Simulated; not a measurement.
Band gap (eV) of layered crystals, chain crystals (trigonal Se and Te) and some other solids, at two levels: PBEsol (plane waves, PAW), and r²SCAN (plane waves, PAW).

Values at both levels are at the measured cell. The atoms were relaxed with PBEsol in black phosphorus, AsSe, Te and Sb, and kept at their published positions in SnClF, Te3As2, Bi2Se3 and Se.

```
solid                  PBEsol  r²SCAN  shift (eV)
---------------------  ------  ------  ----------
black phosphorus         0.00    0.00        0.00
SnClF (Pnma, No. 62)     3.20    3.69       +0.49
hexagonal BN             4.13    4.79       +0.66
AsSe (P2₁/c, No. 14)     0.93    1.25       +0.32
trigonal Te              0.12    0.32       +0.20
Te3As2 (C2/m, No. 12)    0.36    0.45       +0.09
tetradymite Bi2Se3       0.14    0.49       +0.35
trigonal Se              0.97    1.27       +0.30
TlS (I4/mcm, No. 140)    0.15    0.43       +0.28
rhombohedral A7 Sb       0.00    0.00        0.00
```

The shifts run from 0.00 eV to +0.66 eV, with a median of +0.29 eV.

Over all 10 rows r²SCAN is the larger in 8.

Database compounds that came out metallic weren't drawn.

Levels without +SOC have no spin–orbit coupling; where heavier elements are present it shifts gaps, mostly down, and can invert bands. A gap of zero means that the bands touch or overlap. Density-functional gaps are differences of (generalised) Kohn–Sham levels. The program's density-functional and Hartree–Fock values are scalar-relativistic unless marked +SOC, with PAW data made under PBE.
